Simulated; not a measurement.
## A basis-limit estimate, worked out

An elementary step of CH$_{4}$N$_{2}$O, singlet (CH₄N₂O ([NH][C]([NH2])[OH]) → CH₄N₂O ([NH][C]([NH2])[OH]); bonds formed: H1–N5; bonds broken: H1–N2). “Start” is the structure reached by relaxing down from the saddle towards the reactants; PBE0-D4/def2-TZVP structures. The saddle:

```tsv
atom	x (Å)	y (Å)	z (Å)
H1	-0.2994	-1.1228	0.8829
N2	-0.3183	-1.1951	-0.4461
C3	0.0036	0.0454	-0.1672
O4	0.2493	0.9845	-1.0780
N5	0.0455	0.1507	1.1551
H6	-0.0309	-1.6256	-1.3145
H7	0.6121	1.7606	-0.6399
H8	-0.2619	1.0022	1.6078
```

Basis: def2-TZVPP and def2-QZVPP; cores frozen in the correlated methods.

Energies in eV:

| quantity | saddle | start |
| --- | --- | --- |
| Hartree–Fock, triple zeta (X = 3) | -6094.34690 | -6096.99615 |
| Hartree–Fock, quadruple zeta (X = 4) | -6094.63000 | -6097.28369 |
| MP2 correlation, X = 3 | -22.62255 | -22.02507 |
| MP2 correlation, X = 4 | -24.25916 | -23.65303 |
| CCSD(T) correlation, X = 3 | -23.87753 | -23.34812 |

Q: Work out the barrier at the basis limit: extrapolate Hartree–Fock as E(X) = E∞ + A exp(−7.88 √X) and the MP2 correlation as E(X) = E∞ + B X^−2.97 (the exponents that Neese and Valeev fitted for def2-TZVPP and QZVPP), then add CCSD(T) − MP2 in triple zeta.

A: Each step is linear, so take the differences first (saddle − start): Hartree–Fock 2.64925 (X = 3) and 2.65369 (X = 4); MP2 correlation -0.59748 and -0.60613; CCSD(T) correlation -0.52941.
Two points give E∞ = E(4) + w [E(4) − E(3)], with w = 1/(exp(7.88 (2 − √3)) − 1) = 0.1377 for Hartree–Fock and w = 1/((4/3)^2.97 − 1) = 0.7407 for the correlation.
Hartree–Fock: 2.65369 + 0.1377 × 0.00444 = 2.6543 eV.
MP2 correlation: -0.60613 + 0.7407 × (-0.00865) = -0.6125 eV.
CCSD(T) − MP2: -0.52941 − (-0.59748) = 0.0681 eV.
Sum: 2.6543 + (-0.6125) + 0.0681 = 2.1099 eV, or 48.66 kcal/mol. Plain CCSD(T) in triple zeta gives 2.1198 eV, so the larger basis shifts the result by -0.0099 eV.

No T1 diagnostic of these runs exceeds 0.016.

Labels in which every atom is bracketed show which atoms are joined, not bond orders.

For scale, one of the runs: CCSD(T)/def2-TZVPP, 180 basis functions, launched by `dft run in.yaml --threads 2 --pin off --events-out ev --progress --plain --max-ram 4352MiB`. Time: 61 s of wall clock on 2 CPU threads of an Arm Neoverse V1; the host was shared. Peak host memory: 1.9 GiB.
